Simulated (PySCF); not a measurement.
Point groups of optimised structures. Theory: PySCF 2.14.0, PBE0-D3(BJ)/def2-SVP geometry optimisation, gas phase. The symmetry is that of the one conformer found, every atom within 0.08 Å of its image; none is proved a minimum here. The geometries of the anions come from a basis without diffuse functions.

(1) `[CH2:1]=[CH:2][CH2:3][C:4]#[C:5][CH2:6][C:7]#[C:8][GeH3:9]` with C1–C2–C3–C4 125°: symmetry, top, dipole?

(2) What symmetry has aluminum trifluoride (`[F][Al]([F])[F]`)?

(3) What symmetry has `[BH3-:1][CH:2]([CH3:3])[CH3:4]` (charge -1)?

(4) What symmetry has `[O:1]=[Re-:2]([F:3])([F:4])([F:5])([F:6])[F:7]` (charge -1 and doublet state)?

(5) `[CH2:1]=[CH:2][CH+:3][CH2:4][Cl:5]` (charge +1) with C1–C2–C3–C4 179°, C2–C3–C4–Cl5 97°: symmetry, top, dipole?

(6) `[O:1]=[c:2]1[c:3]([Cl:4])[c:5]1[Br:6]`: symmetry, top, dipole?

## Answers

(1) C1; near-prolate asymmetric top; symmetry number 1; this conformer is chiral (no improper operation); dipole 0.75 D; A, B, C = 4536, 227.4, 219.0 MHz.

(2) D3h; oblate symmetric top; symmetry number 6; 12 operations, which sort the 4 atoms into 2 sets; dipole forbidden by symmetry (computed 0.01 D); A, B, C = 6579, 6564, 3286 MHz.

(3) Cs; asymmetric top; symmetry number 1; 2 operations, which sort the 14 atoms into 9 sets; dipole about the centre of mass 5.84 D, in the ac plane, which is the mirror; A, B, C = 7749, 7238, 4352 MHz; heavy atoms equivalent by symmetry: C3/C4.

(4) C4v; oblate symmetric top; symmetry number 4; 8 operations, which sort the 7 atoms into 4 sets; dipole about the centre of mass 1.23 D, along the axis; heavy atoms equivalent by symmetry: F3/F4/F6/F7.

(5) C1; near-prolate asymmetric top; symmetry number 1; this conformer is chiral (no improper operation); dipole about the centre of mass 4.57 D.

(6) Cs; asymmetric top; symmetry number 1; 2 operations, which sort the 6 atoms into 6 sets; dipole 2.97 D, in the ab plane, which is the mirror; A, B, C = 2597, 1030, 737.3 MHz; heavy atoms equivalent by symmetry: none.

Cost: 6 timed runs behind this (PBE0-D3(BJ)/def2-SVP geometry optimisation; inputs of 4 to 19 atoms) took 9.1 s to 4.3 min of wall time each (median 27 s), on one thread of Arm Neoverse V1 (where recorded). Some hosts were shared, so the times are rough.
